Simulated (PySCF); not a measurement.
# C2H2S (ethenethione): levels of theory compared

Wanted: a comparison of 6 runs (HF/3-21G, B3LYP/6-31G*, B2PLYP/def2-TZVP, M06-L/def2-TZVP, TPSS/def2-TZVP, wB97M-V/def2-TZVP) of C2H2S (ethenethione). The job is set up through a Python script.

Program for the calculation: PySCF 2.14.0.

3 further runs of the same task are left out: 3 set aside as unsound or not needed.

## 1. The system as given

The species is C2H2S (5 atoms), meant as a singlet with charge 0. SMILES: `C=C=S`. The shape is that of a PBE0-D4/def2-TZVP optimisation.

Bond lengths: C1–C2 1.303 Å, C2–S3 1.551 Å, C1–H4 1.084 Å, C1–H5 1.084 Å. Angles: C1–C2–S3 180.0°, C2–C1–H4 120.5°, C2–C1–H5 120.5°, H4–C1–H5 118.9°.

## 2. A single-point energy at HF/3-21G (run 1)

Contents of run.py:

```python
from pyscf import gto, scf

system = gto.M(
    atom='''
C      1.035967    -0.471184     0.196777
C     -1.172745     0.533489    -0.222912
S     -3.801638     1.729118    -0.722272
H      2.645541     0.031256    -0.965291
H      1.292894    -1.822679     1.713736
''',
    verbose=3,
    charge=0,
    max_memory=1860,
    basis='3-21g',
    unit='bohr',
)

mf = scf.RHF(system)
mf.conv_tol = 1e-10
mf.kernel()
if not mf.converged:
    mf = mf.newton().run(mf.mo_coeff, mf.mo_occ)

energy = mf.e_tot
print(f'total energy: {energy:.8f} hartree')
```

The run is started by

```bash
OMP_NUM_THREADS=1 python run.py
```

Standard output:

```text
converged SCF energy = -471.972089901183
total energy: -471.97208990 hartree
```

Run time: 0.69 s. Hardware: 1 thread of Arm Neoverse V1, shared host; peak memory 0.1 GiB.

## 3. The energy at B3LYP/6-31G(d) (spherical functions) (run 2)

Contents of input.xyz:

```xyz
5

C      0.548210    -0.249340     0.104130
C     -0.620590     0.282310    -0.117960
S     -2.011740     0.915010    -0.382210
H      1.399960     0.016540    -0.510810
H      0.684170    -0.964520     0.906870
```

Contents of job.py:

```python
from pyscf import gto, dft

mol = gto.M(
    atom='input.xyz',
    basis='6-31g*',
    verbose=3,
    max_memory=1860,
    charge=0,
    spin=0,
)

mf = dft.RKS(mol, xc='b3lyp')
mf.grids.level = 5
mf.conv_tol = 1e-10
mf.kernel()
if not mf.converged:
    mf = mf.newton().run(mf.mo_coeff, mf.mo_occ)

e_tot = mf.e_tot
print(f'total energy: {e_tot:.8f} hartree')
```

The run is started by

```bash
OMP_NUM_THREADS=1 python job.py
```

Standard output:

```text
converged SCF energy = -475.54885484385
total energy: -475.54885484 hartree
```

Run time: 6.3 s. Hardware: 1 thread of Arm Neoverse V1, shared host; peak memory 0.28 GiB.

Runs 3 to 5 aren't shown in full; the table further down has their settings and results.

## 4. The energy at wB97M-V/def2-TZVP (run 6)

Contents of job.py:

```python
# C=C=S
from pyscf import gto, dft

mol = gto.M(
    atom='''
C      1.035967    -0.471184     0.196777
C     -1.172745     0.533489    -0.222912
S     -3.801638     1.729118    -0.722272
H      2.645541     0.031256    -0.965291
H      1.292894    -1.822679     1.713736
''',
    basis='def2-tzvp',
    unit='bohr',
    verbose=4,
    charge=0,
    max_memory=1860,
)

mf = dft.RKS(mol, xc='wb97m-v')
mf.nlcgrids.level = 1
mf.grids.level = 5
mf.conv_tol = 1e-10
mf.kernel()
if not mf.converged:
    mf = mf.newton().run(mf.mo_coeff, mf.mo_occ)

etot = mf.e_tot
print('E(%s) = %.9f' % ('WB97M-V', etot))
```

The run is started by

```bash
OMP_NUM_THREADS=1 python job.py
```

Standard output:

```text
PySCF version 2.14.0

[... 85 lines left out ...]
converged SCF energy = -475.539457680263
E(WB97M-V) = -475.539457680
```

Wall time 1.7 min (1 thread of Arm Neoverse V1, shared host); peak memory 0.63 GiB.

## 5. The series

```tsv
run	level	integration grid	frozen core orbitals	energy (Eh)	dipole moment (D)	HOMO energy (eV)	LUMO energy (eV)	wall time
1	HF/3-21G	–	–	-471.972090	2.08	-8.93	1.77	0.69 s
2	B3LYP/6-31G* (spherical functions)	5	–	-475.548855	1.31	-6.18	-2.11	6.3 s
3	B2PLYP/def2-TZVP	5	7	-475.399313	1.19	-7.44	-0.72	26 s
4	M06-L/def2-TZVP	5	–	-475.584279	1.01	-5.64	-2.87	66 s
5	TPSS/def2-TZVP	5	–	-475.638208	1.04	-5.58	-2.98	73 s
6	wB97M-V/def2-TZVP	5	–	-475.539458	1.03	-8.65	0.05	1.7 min
```

## 6. Outcome

| quantity | value |
| --- | --- |
| run 6: total energy | -475.53946 Eh |
| run 6: dipole moment | 1.03 D |
| run 6: HOMO energy | -8.65 eV |
| run 6: LUMO energy | 0.05 eV |
| run 6: HOMO–LUMO gap | 8.70 eV |

In words: The dipole moment (its size) runs from 1.01 D (M06-L/def2-TZVP) to 2.08 D (HF/3-21G). The two ends differ in method and basis. The HOMO–LUMO gap runs from 2.60 eV (TPSS/def2-TZVP) to 10.70 eV (HF/3-21G). Totals of different functionals can't be ranked against each other. All runs together took 4.6 min, the longest 1.7 min.
